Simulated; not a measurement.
Results of the Gaussian-basis code of the program.

Basis-set series for `CC(C)(C)[SiH3]`. The species carries charge 0 and has multiplicity 1. The structure was optimised at the PBE0-D4/def2-TZVP level.

| functional | basis | functions | energy (Eh) | HOMO (eV) | LUMO (eV) |
| --- | --- | --- | --- | --- | --- |
| PBE0-D4 | def2-TZVPP | 334 | -448.89356 | -7.89 | 0.65 |
| PBE0-D4 | def2-QZVPP | 658 | -448.91268 | -7.89 | 0.39 |
| ωB97M-V | def2-TZVPP | 334 | -449.07840 | -10.09 | 2.20 |
| ωB97M-V | def2-QZVPP | 658 | -449.09672 | -10.09 | 1.59 |

Task: Give the rows for def2-SVP. (Best estimate.)

Result: The calculation gave: 
```csv
functional,basis,functions,energy (Eh),HOMO (eV),LUMO (eV)
PBE0-D4,def2-SVP,134,-448.62142,-7.88,1.08
ωB97M-V,def2-SVP,134,-448.79206,-10.07,2.82
```

Positive LUMOs are unbound and depend on the basis.

Wall times of runs on this molecule (17 atoms): PBE0-D4/def2-SVP single point, 0.95 s; wB97M-V/def2-QZVPP single point, 18 s. They ran on 4 threads of Intel Xeon 6975P-C. The hosts were shared with other jobs. The program was a development build.
